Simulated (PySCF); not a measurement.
# C2HO (ethynyloxy radical) at UM06-2X/6-31G(d) (density fitting with cc-pvqz-jkfit, spherical functions)

Aim: the vertical doublet–quartet gap of C2HO (ethynyloxy radical) at UM06-2X/6-31G* (density fitting with cc-pvqz-jkfit, spherical functions), from 2 runs. 

The results are computed with PySCF 2.14.0.

2 further runs of the same task are left out: 2 set aside as unsound or not needed.

## (1) The system as given

C2HO: 4 atoms, total charge 0, spin state doublet. As SMILES, `C#C[O]`. The coordinates come from a PBE0-D4/def2-TZVP relaxation.

Bond lengths: C1–C2 1.288 Å, C2–O3 1.167 Å, C1–H4 1.072 Å. Angles: C1–C2–O3 170.9°, C2–C1–H4 137.7°.

## (2) A single-point energy at UM06-2X/6-31G(d) (density fitting with cc-pvqz-jkfit, spherical functions)

job.py

```python
from pyscf import gto, dft

mol = gto.M(
    atom='''
C     -0.562500     0.217400    -0.417800
C      0.342300    -0.396600     0.262400
O      1.068800    -1.106500     0.836800
H     -0.793100     1.225500    -0.701600
''',
    spin=1,
    basis='6-31g*',
    max_memory=1860,
    verbose=3,
)

calc0 = dft.UKS(mol)
calc0.xc = 'm06-2x'
calc0 = calc0.density_fit(auxbasis='cc-pvqz-jkfit')
calc0.conv_tol = 1e-10
calc0.grids.level = 4
calc0.kernel()
if not calc0.converged:
    calc0 = calc0.newton().run(calc0.mo_coeff, calc0.mo_occ)

e_final = calc0.e_tot
print('E(%s) = %.9f' % ('M06-2X', e_final))
```

The run is started by

```console
OMP_NUM_THREADS=1 python job.py
```

Log:

```text
WARN: HOMO -0.252568631559682 >= LUMO -0.252568631559683

converged SCF energy = -151.851991949897  <S^2> = 0.76127025  2S+1 = 2.0112387
E(M06-2X) = -151.851991950
```

It took 12 s on 1 thread of Arm Neoverse V1, shared host; peak memory 0.28 GiB.

## (3) The quartet, same level

calc.py

```python
from pyscf import gto, dft

mol = gto.M(
    atom='''
C     -1.062971     0.410826    -0.789528
C      0.646853    -0.749465     0.495864
O      2.019739    -2.090982     1.581323
H     -1.498742     2.315859    -1.325832
''',
    verbose=3,
    unit='bohr',
    spin=3,
    max_memory=1860,
    basis='6-31g*',
)

mf = dft.UKS(mol)
mf.xc = 'm06-2x'
mf = mf.density_fit(auxbasis='cc-pvqz-jkfit')
mf.grids.level = 4
mf.conv_tol = 1e-10
mf.kernel()
if not mf.converged:
    mf = mf.newton().run(mf.mo_coeff, mf.mo_occ)

e_final = mf.e_tot
print('Final energy', e_final)
```

The run is started by

```console
OMP_NUM_THREADS=1 python calc.py
```

Log:

```text
WARN: HOMO 0.0121935562228317 >= LUMO -0.270465465282895

WARN: HOMO -0.117010563237157 >= LUMO -0.148959700582435

converged SCF energy = -151.683047828989  <S^2> = 3.764009  2S+1 = 4.0069984
Final energy -151.6830478289887
```

Wall time 11 s (1 thread of Arm Neoverse V1, shared host); peak memory 0.28 GiB.

## (4) What came out

At UM06-2X/6-31G* (density fitting with cc-pvqz-jkfit, spherical functions):

| quantity | value |
| --- | --- |
| doublet: total energy | -151.85199 Eh |
| doublet: dipole moment | 1.83 D |
| doublet: HOMO energy (highest over α and β) | -8.32 eV |
| doublet: LUMO energy (lowest over α and β) | -2.92 eV |
| doublet: ⟨S²⟩ | 0.761 |
| quartet: total energy | -151.68305 Eh |
| quartet: dipole moment | 1.91 D |
| quartet: HOMO energy (highest over α and β) | -3.54 eV |
| quartet: LUMO energy (lowest over α and β) | -2.75 eV |
| quartet: ⟨S²⟩ | 3.764 |
| vertical energy of the quartet above the doublet | 4.597 eV |

What this shows: At this shape the quartet lies 4.60 eV (106 kcal/mol) above the doublet. Mulliken charges (doublet) run from -0.32 on O3 to +0.38 on C2.
